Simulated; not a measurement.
## Lattice constants (Å) in related cells

A. CaB6 (Pm-3m)
B. LaB6 (Pm-3m)
C. CeB6 (Pm-3m), parallel moments

Computed with an electronic-structure code (plane waves, PAW), the program's default PAW set. Each column's cells are at rest at that level. The structures are the rest points that the relaxations reached, not proven lowest. Distinct lengths of the conventional cell; for sheets those of the run's cell.

```csv
cell,PBE
A,4.148
B,4.155
C,4.119
```

With PBE the first length is lowest for C and highest for B.

The program is a code for electronic structure.
